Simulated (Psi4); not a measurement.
**BHLYP/def2-SVP run of C2H3N3 (SMILES c1nc[nH]n1)**

What is the vertical singlet–triplet gap of C2H3N3 at BHLYP/def2-SVP? 

The results are computed with Psi4 1.11.

**1. The structure to begin with**

The species is C2H3N3 (8 atoms), meant as a singlet with charge 0. As SMILES, `c1nc[nH]n1`. Geometry: relaxed at PBE0-D4/def2-TZVP.

Bond lengths: C1–N2 1.355 Å, N2–C3 1.313 Å, C3–N4 1.340 Å, C1–N5 1.316 Å, N4–N5 1.340 Å, C1–H6 1.079 Å, C3–H7 1.080 Å, N4–H8 1.005 Å. Some angles: C1–N2–C3 102.7°, N2–C1–N5 115.0°, N2–C3–N4 109.8°, C3–N4–N5 110.5°, C1–N5–N4 102.0°, N2–C1–H6 123.3°, N5–C1–H6 121.6°, N2–C3–H7 126.7°, N4–C3–H7 123.6°, C3–N4–H8 129.4°.

**2. Energy and forces at BHLYP/def2-SVP**

Input file calc.py:

```python
import psi4

psi4.set_memory(2200000000)
psi4.set_num_threads(1)
psi4.core.set_output_file('run.log', False)

geom = psi4.geometry("""
0 1
C     -1.00336898     2.08438681    -0.31116230
N      1.44734124     1.80559552     0.37618778
C      1.70525106    -0.65923096     0.48524387
N     -0.48832413    -1.77721183    -0.10926396
N     -2.25599284    -0.04038345    -0.62820166
H     -1.89014186     3.90033803    -0.58573951
H      3.39899369    -1.68675064     0.97283101
H     -0.91375817    -3.62674348    -0.19991413
units au
symmetry c1
no_reorient
no_com
""")

psi4.set_options({
    'basis': 'def2-SVP',
    'puream': True,
    'e_convergence': 1e-09,
    'd_convergence': 1e-08,
    'scf_type': 'pk',
    'dft_radial_points': 99,
    'dft_spherical_points': 590,
})

e_tot, wfn = psi4.gradient("BHHLYP", return_wfn=True)
psi4.oeprop(wfn, "LOWDIN_CHARGES", "MULLIKEN_CHARGES", "QUADRUPOLE", title="BHHLYP")
print('gradient / Eh bohr^-1')
print(e_tot.np.round(6))
print(f'energy = {wfn.energy():.10f} Eh')
```

Launch:

```sh
$ python calc.py
```

run.log:

```text
[...]
  Running in c1 symmetry.
[...]
  Nuclear repulsion =  166.512759371172876
[...]
  Multiplicity = 1
[...]
  Nalpha       = 18
  Nbeta        = 18
[...]
    Number of basis functions: 85
[...]
   @RKS iter   1:  -241.80368093878025    5.59769e-03   5.64338e-03 DIIS/ADIIS
[...]
   @RKS iter  13:  -241.92450634554848   -7.10543e-13   2.32557e-09 DIIS
[...]
    Orbital Energies [Eh]
    ---------------------
    Doubly Occupied:
       1A    -14.900295     2A    -14.833811     3A    -14.798640
       4A    -10.672672     5A    -10.642118     6A     -1.219439
       7A     -1.016257     8A     -0.943740     9A     -0.738309
      10A     -0.712021    11A     -0.658430    12A     -0.548469
      13A     -0.547890    14A     -0.500079    15A     -0.403264
      16A     -0.359743    17A     -0.352974    18A     -0.324808
[...]
  @RKS Final Energy:  -241.92450634554848
   => Energetics <=
    Nuclear Repulsion Energy =            166.5127593711728764
    One-Electron Energy =                -656.3384121133352664
    Two-Electron Energy =                 264.8338202526513783
    DFT Exchange-Correlation Energy =     -16.9326738560374714
    Empirical Dispersion Energy =           0.0000000000000000
    VV10 Nonlocal Energy =                  0.0000000000000000
    Total Energy =                       -241.9245063455484797
[...]
  -Total Gradient:
     Atom            X                  Y                   Z
    ------   -----------------  -----------------  -----------------
       1        0.001283290611     0.008269535137     0.000225884094
       2        0.004853117027     0.010049382514     0.001208853172
       3        0.004300603546    -0.008753438167     0.001325459205
       4        0.003406544897    -0.003831455323     0.001009976974
       5       -0.012380798269    -0.004715650125    -0.003378015685
       6        0.000565480268    -0.001497644966     0.000180725363
       7       -0.001174632419     0.000953327172    -0.000342562979
       8       -0.000853477579    -0.000471689381    -0.000230320673
[...]
 Multipole Moments:
 ------------------------------------------------------------------------------------
     Multipole            Electronic (a.u.)      Nuclear  (a.u.)        Total (a.u.)
 ------------------------------------------------------------------------------------
 L = 1.  Multiply by 2.5417464519 to convert [e a0] to [Debye]
 Dipole X            :          4.4922905           -4.2724440            0.2198465
 Dipole Y            :         -8.2067729            7.0537807           -1.1529923
 Dipole Z            :          1.3759474           -1.2972781            0.0786693
 Magnitude           :                                                    1.1763981
 L = 2.  Multiply by 1.3450342976 to convert [e a0^2] to [Debye ang]
 Quadrupole XX       :       -114.6981262           91.4078570          -23.2902692
 Quadrupole XY       :          1.2549407           -4.0789493           -2.8240086
[...]
  Mulliken Charges: (a.u.)
   Center  Symbol    Alpha    Beta     Spin     Total
       1     C     2.94493  2.94493  0.00000  0.11014
       2     N     3.62795  3.62795  0.00000 -0.25589
       3     C     2.91641  2.91641  0.00000  0.16719
       4     N     3.54689  3.54689  0.00000 -0.09377
       5     N     3.57761  3.57761  0.00000 -0.15521
       6     H     0.48395  0.48395  0.00000  0.03211
       7     H     0.48092  0.48092  0.00000  0.03815
       8     H     0.42136  0.42136  0.00000  0.15728
   Total alpha = 18.00000, Total beta = 18.00000, Total charge = -0.00000
[...]
```

On the terminal:

```text
gradient / Eh bohr^-1
[[ 0.001283  0.00827   0.000226]
 [ 0.004853  0.010049  0.001209]
 [ 0.004301 -0.008753  0.001325]
 [ 0.003407 -0.003831  0.00101 ]
 [-0.012381 -0.004716 -0.003378]
 [ 0.000565 -0.001498  0.000181]
 [-0.001175  0.000953 -0.000343]
 [-0.000853 -0.000472 -0.00023 ]]
energy = -241.9245063455 Eh
```

Wall time 25 s (1 thread of AMD EPYC 7R43 (Zen 3), shared host); peak memory 1.3 GiB.

**3. The triplet, same level**

Input file c2h3n3.json:

```json
{
  "schema_name": "qcschema_input",
  "schema_version": 1,
  "molecule": {
    "schema_name": "qcschema_molecule",
    "schema_version": 2,
    "symbols": ["C", "N", "C", "N", "N", "H", "H", "H"],
    "geometry": [-1.00336898, 2.08438681, -0.3111623, 1.44734124, 1.80559552, 0.37618778, 1.70525106, -0.65923096, 0.48524387, -0.48832413, -1.77721183, -0.10926396, -2.25599284, -0.04038345, -0.62820166, -1.89014186, 3.90033803, -0.58573951, 3.39899369, -1.68675064, 0.97283101, -0.91375817, -3.62674348, -0.19991413],
    "molecular_charge": 0,
    "molecular_multiplicity": 3,
    "fix_symmetry": "c1",
    "fix_com": true,
    "fix_orientation": true
  },
  "driver": "gradient",
  "model": {
    "method": "bhhlyp",
    "basis": "def2-SVP"
  },
  "keywords": {
    "reference": "uks",
    "puream": true,
    "e_convergence": 1e-09,
    "d_convergence": 1e-08,
    "scf_type": "pk",
    "dft_radial_points": 99,
    "dft_spherical_points": 590,
    "maxiter": 100
  }
}
```

Launch:

```sh
$ psi4 --qcschema c2h3n3.json -n 1 --memory 2200MB
```

stdout:

```text
[...]
  Running in c1 symmetry.
[...]
  Nuclear repulsion =  166.512759371172876
[...]
  Multiplicity = 3
[...]
  Nalpha       = 19
  Nbeta        = 17
[...]
    Number of basis functions: 85
[...]
   @UKS iter   1:  -241.61556878104429    1.93710e-01   5.72799e-03 DIIS/ADIIS
[...]
   @UKS iter  19:  -241.75005965611174   -1.79057e-12   9.48428e-09 DIIS
[...]
   @S^2 Observed:                2.074860077E+00
[...]
    Orbital Energies [Eh]
    ---------------------
    Alpha Occupied:
       1A    -14.865745     2A    -14.832618     3A    -14.802243
       4A    -10.666307     5A    -10.654944     6A     -1.232058
       7A     -1.017759     8A     -0.966383     9A     -0.739595
      10A     -0.720530    11A     -0.659728    12A     -0.588614
      13A     -0.549668    14A     -0.506443    15A     -0.414856
      16A     -0.402162    17A     -0.383481    18A     -0.356984
      19A     -0.148223
    Alpha Virtual:
      20A      0.078699    21A      0.093090    22A      0.135780
      23A      0.148373    24A      0.240802    25A      0.262151
[...]
  @UKS Final Energy:  -241.75005965611174
   => Energetics <=
    Nuclear Repulsion Energy =            166.5127593711728764
    One-Electron Energy =                -656.1896755253643505
    Two-Electron Energy =                 264.8963875518867894
    DFT Exchange-Correlation Energy =     -16.9695310538070636
    Empirical Dispersion Energy =           0.0000000000000000
    VV10 Nonlocal Energy =                  0.0000000000000000
    Total Energy =                       -241.7500596561117447
[...]
 Multipole Moments:
 ------------------------------------------------------------------------------------
     Multipole            Electronic (a.u.)      Nuclear  (a.u.)        Total (a.u.)
 ------------------------------------------------------------------------------------
 L = 1.  Multiply by 2.5417464519 to convert [e a0] to [Debye]
 Dipole X            :          4.3717879           -4.2724440            0.0993439
 Dipole Y            :         -8.0068179            7.0537807           -0.9530373
 Dipole Z            :          1.3393421           -1.2972781            0.0420640
 Magnitude           :                                                    0.9591239
[...]
  -Total Gradient:
     Atom            X                  Y                   Z
    ------   -----------------  -----------------  -----------------
       1       -0.110242771020    -0.122029627052    -0.028888426574
       2        0.033503024564    -0.024006048406     0.009705437723
       3       -0.071258082928    -0.025259802257    -0.019482555831
       4        0.067052802778     0.061858773914     0.017755977220
       5        0.083865719855     0.116256913444     0.021620497441
       6       -0.000985848334    -0.001721740770    -0.000248686820
       7       -0.000769142981    -0.000752116402    -0.000203076836
       8       -0.001165448269    -0.004344251458    -0.000259127803
[...]
```

The result, in JSON:

```text
{
 "driver": "gradient",
 "model": {
  "method": "bhhlyp",
  "basis": "def2-SVP"
 },
 "success": true,
 "return_result": [-0.11024277102004178, -0.1220296270516466, -0.028888426574218626, 0.033503024564440737, -0.024006048405549624, 0.009705437722741517, -0.07125808292801612, -0.0252598022571892, -0.019482555830549173, 0.06705280277759895, 0.06185877391399358, 0.01775597721967187, 0.08386571985533614, 0.11625691344436465, 0.021620497441268142, -0.0009858483340110247, -0.001721740770303265, -0.0002486868198293968, -0.0007691429813833917, -0.0007521164018022275, -0.00020307683613334654, -0.0011654482687065634, -0.004344251458491349, -0.0002591278029423459],
 "properties": {
  "calcinfo_nbasis": 85,
  "calcinfo_nmo": 85,
  "calcinfo_nalpha": 19,
  "calcinfo_nbeta": 17,
  "calcinfo_natom": 8,
  "nuclear_repulsion_energy": 166.51275937117288,
  "return_energy": -241.75005965611174,
  "return_gradient": [-0.11024277102004178, -0.1220296270516466, -0.028888426574218626, 0.033503024564440737, -0.024006048405549624, 0.009705437722741517, -0.07125808292801612, -0.0252598022571892, -0.019482555830549173, 0.06705280277759895, 0.06185877391399358, 0.01775597721967187, 0.08386571985533614, 0.11625691344436465, 0.021620497441268142, -0.0009858483340110247, -0.001721740770303265, -0.0002486868198293968, -0.0007691429813833917, -0.0007521164018022275, -0.00020307683613334654, -0.0011654482687065634, -0.004344251458491349, -0.0002591278029423459],
  "scf_one_electron_energy": -656.1896755253644,
  "scf_two_electron_energy": 264.8963875518868,
  "scf_xc_energy": -16.969531053807064,
  "scf_dipole_moment": [0.09934388596679877, -0.9530372511293379, 0.04206404514390094],
  "scf_total_energy": -241.75005965611174,
  "scf_total_gradient": [-0.11024277102004178, -0.1220296270516466, -0.028888426574218626, 0.033503024564440737, -0.024006048405549624, 0.009705437722741517, -0.07125808292801612, -0.0252598022571892, -0.019482555830549173, 0.06705280277759895, 0.06185877391399358, 0.01775597721967187, 0.08386571985533614, 0.11625691344436465, 0.021620497441268142, -0.0009858483340110247, -0.001721740770303265, -0.0002486868198293968, -0.0007691429813833917, -0.0007521164018022275, -0.00020307683613334654, -0.0011654482687065634, -0.004344251458491349, -0.0002591278029423459],
  "scf_iterations": 19
 }
}
```

Wall time 59 s (1 thread of AMD EPYC 7R43 (Zen 3), shared host); peak memory 1.3 GiB.

**4. Summary of results**

Level: BHLYP/def2-SVP.

```
                                        quantity          value
                           singlet: total energy  -241.92451 Eh
                          singlet: dipole moment         2.99 D
                            singlet: HOMO energy       -8.84 eV
                            singlet: LUMO energy        1.42 eV
                          singlet: HOMO–LUMO gap       10.26 eV
               singlet: largest force on an atom     0.703 eV/Å
                           triplet: total energy  -241.75006 Eh
                          triplet: dipole moment         2.44 D
     triplet: HOMO energy (highest over α and β)       -4.03 eV
      triplet: LUMO energy (lowest over α and β)       -3.24 eV
                                   triplet: ⟨S²⟩          2.075
               triplet: largest force on an atom     8.586 eV/Å
vertical energy of the triplet above the singlet       4.747 eV
```

In words: At this shape the triplet lies 4.75 eV (458 kJ/mol) above the singlet. The largest force (singlet) is 0.70 eV/Å: the shape isn't a stationary point for this species at this level.
